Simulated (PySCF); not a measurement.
# C₂H₅F: NMR shifts and spin-spin couplings at several levels of theory, part 2 of 2

PySCF 2.14.0. Atoms count from 0. Earlier steps stand in the parts before.

### Step 10. Nuclear shieldings: PBE0/IGLO-III

What the job is given:

```
{"job": {"kind": "nmr", "xc": "PBE0", "basis": "IGLO-III", "pop": true}, "charge": 0, "multiplicity": 1}
C     -0.760161    -0.027947    -0.019259
C      0.745424    -0.049286     0.025970
F      1.226834     1.173590     0.427646
H     -1.175747     0.193493     0.974904
H     -1.115288     0.742590    -0.719891
H     -1.150616    -1.002258    -0.348982
H      1.170202    -0.277542    -0.967598
H      1.111542    -0.814283     0.733363
```

Method: GIAO PBE0/IGLO-III NMR shielding, non-relativistic, gas phase.

Log:

```text
coarse grid: 6360 points
cycle   1  E = -178.9024704350  dE =  9.260e-02  |g| = 4.755e-01  |ddm| = 1.592e+00
cycle   2  E = -178.8725346921  dE =  2.994e-02  |g| = 6.755e-01  |ddm| = 6.127e-01
cycle   3  E = -178.9411707781  dE = -6.864e-02  |g| = 5.870e-02  |ddm| = 3.740e-01
cycle   4  E = -178.9416741468  dE = -5.034e-04  |g| = 2.700e-02  |ddm| = 3.302e-02
cycle   5  E = -178.9418298707  dE = -1.557e-04  |g| = 2.943e-03  |ddm| = 1.333e-02
cycle   6  E = -178.9418314218  dE = -1.551e-06  |g| = 3.119e-04  |ddm| = 1.485e-03
final grid: 60880 points
cycle   7  E = -178.9442653390  dE = -5.487e-05  |g| = 6.204e-03  |ddm| = 3.285e-02
cycle   8  E = -178.9442615635  dE =  3.776e-06  |g| = 7.688e-03  |ddm| = 6.409e-03
cycle   9  E = -178.9442737356  dE = -1.217e-05  |g| = 9.072e-04  |ddm| = 3.198e-03
cycle  10  E = -178.9442738419  dE = -1.064e-07  |g| = 3.005e-04  |ddm| = 6.029e-04
cycle  11  E = -178.9442738559  dE = -1.396e-08  |g| = 2.799e-05  |ddm| = 1.485e-04
cycle  12  E = -178.9442738560  dE = -1.401e-10  |g| = 5.652e-06  |ddm| = 1.572e-05
converged SCF energy = -178.9442738560

GIAO shielding tensors (ppm)
atom      isotropic    diamagn.    paramagn.     s11        s22        s33       span
  0 C      165.659     248.623     -82.964    148.661    165.881    182.436     33.775
  1 C      101.709     243.472    -141.763     61.578     80.166    163.383    101.804
  2 F      410.992     464.613     -53.621    381.756    397.564    453.656     71.900
  3 H       29.975      29.284       0.691     26.736     28.144     35.046      8.310
  4 H       29.974      29.302       0.672     26.745     28.145     35.033      8.288
  5 H       30.435      29.470       0.965     27.208     27.683     36.413      9.205
  6 H       26.936      28.498      -1.562     22.801     27.324     30.683      7.882
  7 H       26.934      28.467      -1.533     22.818     27.316     30.669      7.851
```

Wall time 6.6 s (1 thread of Arm Neoverse V2, shared host); peak memory 0.6 GiB.

This run: δ C1 82.1, C0 18.1, F2 -236.4, H6 4.44, H3 1.25 ppm (means over like atoms).

### Step 11. NMR shieldings: PBE0/pcSseg-0

Same as in step 10 but for these lines:

```diff
@@ -1,2 +1,2 @@
-{"job": {"kind": "nmr", "xc": "PBE0", "basis": "IGLO-III", "pop": true}, "charge": 0, "multiplicity": 1}
+{"job": {"kind": "nmr", "xc": "PBE0", "basis": "pcSseg-0", "pop": true}, "charge": 0, "multiplicity": 1}
 C     -0.760161    -0.027947    -0.019259
```

Level: GIAO PBE0/pcSseg-0 NMR shielding, non-relativistic, gas phase.

Log:

```text
coarse grid: 6360 points
cycle   1  E = -178.4454458175  dE =  7.961e-02  |g| = 4.226e-01  |ddm| = 2.328e+00
cycle   2  E = -178.4292245893  dE =  1.622e-02  |g| = 5.609e-01  |ddm| = 8.580e-01
cycle   3  E = -178.4784288729  dE = -4.920e-02  |g| = 2.762e-02  |ddm| = 4.496e-01
cycle   4  E = -178.4785567351  dE = -1.279e-04  |g| = 1.623e-02  |ddm| = 3.700e-02
cycle   5  E = -178.4786184437  dE = -6.171e-05  |g| = 9.672e-04  |ddm| = 1.533e-02
cycle   6  E = -178.4786186013  dE = -1.576e-07  |g| = 5.520e-04  |ddm| = 1.398e-03
final grid: 60880 points
cycle   7  E = -178.4462586639  dE = -1.000e-05  |g| = 3.659e-03  |ddm| = 1.386e-02
cycle   8  E = -178.4462584399  dE =  2.240e-07  |g| = 3.806e-03  |ddm| = 7.013e-03
cycle   9  E = -178.4462620465  dE = -3.607e-06  |g| = 3.677e-04  |ddm| = 3.510e-03
cycle  10  E = -178.4462620646  dE = -1.809e-08  |g| = 7.086e-05  |ddm| = 3.288e-04
cycle  11  E = -178.4462620653  dE = -7.446e-10  |g| = 1.708e-05  |ddm| = 6.600e-05
converged SCF energy = -178.4462620653

GIAO shielding tensors (ppm)
atom      isotropic    diamagn.    paramagn.     s11        s22        s33       span
  0 C      173.611     250.088     -76.477    155.169    174.434    191.228     36.059
  1 C      111.884     245.210    -133.326     71.745     90.518    173.390    101.646
  2 F      436.128     469.917     -33.788    376.083    442.916    489.385    113.302
  3 H       31.054      29.333       1.721     27.629     29.200     36.333      8.704
  4 H       31.053      29.321       1.731     27.632     29.206     36.320      8.688
  5 H       31.801      29.529       2.271     28.276     29.204     37.922      9.646
  6 H       28.225      28.555      -0.331     23.967     28.369     32.339      8.372
  7 H       28.223      28.550      -0.326     23.983     28.362     32.325      8.342
```

Run time: 1.6 s. Hardware: 1 thread of Arm Neoverse V2, shared host; peak memory 0.41 GiB.

This run: δ C1 81.6, C0 19.9, F2 -257.8, H6 4.61, H3 1.53 ppm (means over like atoms).

### Step 12. Spin-spin couplings: HF/pcJ-1

Same as in step 11 but for these lines:

```diff
@@ -1,2 +1,2 @@
-{"job": {"kind": "nmr", "xc": "PBE0", "basis": "pcSseg-0", "pop": true}, "charge": 0, "multiplicity": 1}
+{"job": {"kind": "j", "xc": "HF", "basis": "pcJ-1"}, "charge": 0, "multiplicity": 1}
 C     -0.760161    -0.027947    -0.019259
```

Level: HF/pcJ-1 indirect spin-spin coupling, non-relativistic, gas phase.

Log:

```text
final grid: 60880 points
cycle   1  E = -178.0183136380  dE =  2.080e-01  |g| = 5.115e-01  |ddm| = 1.867e+00
cycle   2  E = -178.0640126616  dE = -4.570e-02  |g| = 2.987e-01  |ddm| = 3.934e-01
cycle   3  E = -178.0771984043  dE = -1.319e-02  |g| = 4.523e-02  |ddm| = 1.501e-01
cycle   4  E = -178.0777933224  dE = -5.949e-04  |g| = 1.086e-02  |ddm| = 4.125e-02
cycle   5  E = -178.0778288535  dE = -3.553e-05  |g| = 2.561e-03  |ddm| = 1.225e-02
cycle   6  E = -178.0778314842  dE = -2.631e-06  |g| = 7.278e-04  |ddm| = 3.310e-03
cycle   7  E = -178.0778317437  dE = -2.595e-07  |g| = 1.691e-04  |ddm| = 1.252e-03
cycle   8  E = -178.0778317593  dE = -1.560e-08  |g| = 2.610e-05  |ddm| = 2.839e-04
cycle   9  E = -178.0778317596  dE = -3.171e-10  |g| = 7.689e-06  |ddm| = 4.044e-05
converged SCF energy = -178.0778317596

Indirect spin-spin couplings (Hz)
  i      j    bonds     total        FC       PSO       DSO        SD
  0 C    1 C    1     71.230    70.522    -0.703     0.183     1.228
  0 C    2 F    2     32.732    32.910    -0.898    -0.172     0.892
  0 C    3 H    1    161.386   160.034     1.002     0.586    -0.236
  0 C    4 H    1    161.288   159.938     1.002     0.586    -0.238
  0 C    5 H    1    155.280   153.844     1.132     0.555    -0.251
  0 C    6 H    2     -9.177    -9.110     0.152    -0.270     0.050
  0 C    7 H    2     -9.178    -9.112     0.153    -0.270     0.051
  1 C    2 F    1   -125.748  -175.374    27.259     0.598    21.769
  1 C    3 H    2    -16.323   -16.286     0.072    -0.185     0.075
  1 C    4 H    2    -16.399   -16.366     0.074    -0.183     0.076
  1 C    5 H    2     -6.404    -6.521     0.178    -0.159     0.097
  1 C    6 H    1    185.619   185.302    -0.213     0.888    -0.358
  1 C    7 H    1    185.623   185.305    -0.214     0.888    -0.357
  2 F    3 H    3      6.561     5.673     1.798    -0.508    -0.401
  2 F    4 H    3      7.200     6.329     1.776    -0.487    -0.419
  2 F    5 H    3     61.063    62.280     1.478    -2.222    -0.472
  2 F    6 H    2     64.011    60.201     9.698    -1.526    -4.362
  2 F    7 H    2     64.001    60.165     9.717    -1.529    -4.352
  3 H    4 H    2    -27.441   -27.830     2.637    -2.618     0.369
  3 H    5 H    2    -29.331   -29.697     2.736    -2.721     0.350
  3 H    6 H    3     18.854    19.001     2.852    -3.027     0.028
  3 H    7 H    3      7.585     7.592     0.521    -0.654     0.126
  4 H    5 H    2    -29.419   -29.784     2.732    -2.717     0.350
  4 H    6 H    3      7.387     7.398     0.540    -0.673     0.122
  4 H    7 H    3     18.767    18.913     2.853    -3.028     0.028
  5 H    6 H    3      2.963     2.955     0.534    -0.646     0.119
  5 H    7 H    3      2.828     2.826     0.558    -0.671     0.115
  6 H    7 H    2    -23.530   -24.010     2.239    -2.275     0.515
```

It took 4 s on 1 thread of Arm Neoverse V2, shared host; peak memory 0.47 GiB.

Couplings of 1 Hz or more, nine at most for each number of bonds, with means over like pairs (isotopes 13C, 19F, 1H):

| pair | bonds | J (Hz) | Fermi contact (Hz) |
| --- | --- | --- | --- |
| C1–H6 | 1 | 185.6 | 185.3 |
| C0–H3 | 1 | 159.3 | 157.9 |
| C1–F2 | 1 | -125.7 | -175.4 |
| C0–C1 | 1 | 71.2 | 70.5 |
| F2–H6 | 2 | 64.0 | 60.2 |
| C0–F2 | 2 | 32.7 | 32.9 |
| H3–H4 | 2 | -28.7 | -29.1 |
| H6–H7 | 2 | -23.5 | -24.0 |
| C1–H3 | 2 | -13.0 | -13.1 |
| C0–H6 | 2 | -9.2 | -9.1 |
| F2–H3 | 3 | 24.9 | 24.8 |
| H3–H6 | 3 | 9.7 | 9.8 |

Shifts (PBE0/6-31G*, unscaled) and these couplings together give the proton spectrum at 500 MHz below.

¹H NMR δ 4.48 (dq, J = 64.0, 9.7 Hz, 2H), 1.21 (dt, J = 24.9, 9.7 Hz, 3H). The letters are first-order; like nuclei with unlike couplings give more lines.

### Step 13. Comparing the runs: NMR shifts

Shifts (ppm), means over like atoms, with basis size and wall time:

| run | C1 | C0 | H6 | H3 | F2 | functions | time |
| --- | --- | --- | --- | --- | --- | --- | --- |
| PBE0/6-31G* | 74.8 | 17.3 | 4.48 | 1.21 | -220.9 | 52 | 2.2 s |
| PBE0/6-311+G(2d,p) | 78.9 | 17.3 | 4.41 | 1.23 | -236.6 | 111 | 4.5 s |
| PBE0/def2-SVP | 75.1 | 16.4 | 4.21 | 1.11 | -209.3 | 67 | 2.6 s |
| PBE0/def2-TZVP | 80.8 | 17.9 | 4.39 | 1.21 | -232.1 | 123 | 5.3 s |
| PBE0/cc-pVDZ | 76.1 | 18.2 | 4.31 | 1.15 | -214.7 | 67 | 2.7 s |
| PBE0/cc-pVTZ | 80.0 | 17.7 | 4.37 | 1.22 | -227.4 | 160 | 7.4 s |
| PBE0/aug-cc-pVDZ | 76.5 | 17.5 | 4.52 | 1.32 | -221.3 | 114 | 4.7 s |
| PBE0/IGLO-III | 82.1 | 18.1 | 4.44 | 1.25 | -236.4 | 155 | 6.6 s |
| PBE0/pcSseg-0 | 81.6 | 19.9 | 4.61 | 1.53 | -257.8 | 37 | 1.6 s |

### Step 14. Summary of results

The summary covers parts 1 to 2.

| quantity | value |
| --- | --- |
| point group | Cs |
| rotational constants (main isotopes) | 36.54, 9.45, 8.30 GHz |
| ¹³C shifts against TMS (PBE0/6-31G*) | 74.8, 17.3 ppm |
| ¹H shifts against TMS (PBE0/6-31G*, means over atoms taken as alike) | 4.48, 1.21 ppm |
| ¹⁹F shifts against CFCl3 (PBE0/6-31G*) | -220.9 ppm |
| largest coupling of the table (HF/pcJ-1) | ¹J(C,H) C1–H6, 185.6 Hz |
| range of the shift of F2 | -257.8 to -209.3 ppm |

**Reading.** Single values in the summary come from the first run of each kind that ended normally (PBE0/6-31G*; HF/pcJ-1), which need not be the best level. Over 3 steps the energy fell by 0.050 eV; of the close pairs, C0–H5 changed most, 1.070 to 1.100 Å. No frequency check was run at this level, so the end point may be a saddle. At PBE0/6-31G*: Shielding is most anisotropic at C1 (span 89 ppm, paramagnetic term -121 ppm). In the run at HF/pcJ-1, the largest coupling of the table is C1–H6 (mean over like pairs), 185.6 Hz, of which the Fermi-contact term gives 185.3 Hz. In ppm, F2 moves most: its shift spreads over 48.4 ppm, from -257.8 (PBE0/pcSseg-0) to -209.3 (PBE0/def2-SVP). Most of that comes from the computed reference, not from the atom's own shielding.
